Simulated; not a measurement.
## One elementary step

Start structure (SiNH6Cl, singlet), relaxed at PBE0-D4/def2-TZVP:

Si1  (-1.112, 0.116, -0.928)
Cl2  (0.609, 0.053, -2.068)
H3  (-2.213, 0.233, -1.921)
H4  (-1.127, 1.318, -0.070)
H5  (-1.291, -1.146, -0.181)
H6  (1.552, -0.964, 0.905)
N7  (1.046, -0.121, 1.148)
H8  (1.667, 0.659, 0.969)
H9  (0.869, -0.148, 2.145)
(Å)

The step: SiH₃Cl ([SiH3][Cl]) + NH₃ → SiNH₅ ([NH2][SiH3]) + HCl; bonds formed: Si1–N7, Cl2–H6; bonds broken: Si1–Cl2, H6–N7. Computed with an electronic-structure code (basis: def2-TZVPP and def2-QZVPP); correlated methods freeze the cores. Extrapolation: Hartree–Fock as exp(−7.88 √X), correlation as X^−2.97. Energies below are by CCSD(T) at an estimated basis limit (MP2 extrapolated from triple and quadruple zeta, plus CCSD(T) − MP2 in triple zeta).

**Question.** What are the electronic barrier and the energy of the step, from the start structure to the end structure? (An estimate is asked for; the value comes from the calculation.)

**Answer.** The calculation gives: Barrier 68.7 kJ/mol; step energy 38.5 kJ/mol (uphill); reverse barrier, their difference, 30.3 kJ/mol. Barrier and step energy count from the start structure, the reverse barrier from the end structure.

The saddle point: One imaginary mode of 131i cm⁻¹.
```csv
pair,start (Å),saddle (Å),end (Å)
Si1–N7,3.00,1.86,1.75
Cl2–H6,3.28,1.85,1.33
Si1–Cl2,2.07,2.79,3.98
H6–N7,1.01,1.08,1.75
```

Zero-point energy (harmonic, PBE0-D4): ZPE is 165.3 kJ/mol at the start and 167.5 kJ/mol at the saddle, so the barrier goes from 68.7 to 71.0 kJ/mol.

The T1 diagnostic stays at or below 0.010.

The step is the kind of exchange with an N–H group that builds nitride films in atomic layer and chemical vapour deposition.

Labels in which every atom is bracketed show which atoms are joined, not bond orders.

For scale, one of the runs: CCSD(T)/def2-TZVPP, 199 basis functions, launched by `dft run in.yaml --threads 2 --pin off --events-out ev --progress --plain --max-ram 4352MiB`. The run took 36 s on 2 CPU threads of an Intel Xeon Platinum 8488C (shared host), with 2.3 GiB of host memory at its peak.
